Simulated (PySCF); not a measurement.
The geometry is a symmetric top (two equal second moments of its nuclear charge) and had no frequency check at the DFT level, so a distortion to lower symmetry isn't ruled out.

Delta-SCF ions had no search for a lower state. Excitations are Tamm–Dancoff values on a coarser integration grid. The basis has no diffuse functions, so Rydberg states are missing or too high.

Cartesian coordinates (Å):
```xyz
24

C     -4.7673     1.3512    -0.0075
C     -4.2901     2.4795    -0.0069
C     -3.4531     3.5538    -0.0057
C     -2.4756     4.2924    -0.0042
C     -1.2136     4.8042    -0.0023
C      0.0022     4.9551    -0.0004
C      1.3511     4.7673     0.0017
C      2.4795     4.2900     0.0035
C      3.5537     3.4530     0.0052
C      4.2923     2.4755     0.0064
C      4.8041     1.2135     0.0073
C      4.9551    -0.0023     0.0077
C      4.7674    -1.3511     0.0075
C      4.2902    -2.4795     0.0068
C      3.4531    -3.5538     0.0056
C      2.4756    -4.2924     0.0042
C      1.2136    -4.8042     0.0023
C     -0.0022    -4.9550     0.0004
C     -1.3511    -4.7672    -0.0017
C     -2.4794    -4.2900    -0.0035
C     -3.5537    -3.4530    -0.0052
C     -4.2923    -2.4755    -0.0064
C     -4.8042    -1.2135    -0.0073
C     -4.9551     0.0023    -0.0077
```
Charge 0, multiplicity 1.

### Question
Give the S1 excitation (TDA), vertical ionisation energy (Delta-SCF), vertical electron affinity (Delta-SCF), HOMO, S1–T1 gap (TDA), LUMO, total energy and T1 excitation (TDA) at the level CAM-B3LYP-D3(BJ)/def2-SVP (PySCF 2.14.0).

### Answer

```json
{
  "S1 excitation (TDA)": "2.08 eV",
  "vertical ionisation energy (Delta-SCF)": "7.89 eV",
  "vertical electron affinity (Delta-SCF)": "2.45 eV",
  "HOMO": "-7.42 eV",
  "S1–T1 gap (TDA)": "0.43 eV",
  "LUMO": "-2.91 eV",
  "total_energy": "-912.6230 Ha",
  "T1 excitation (TDA)": "1.65 eV"
}
```
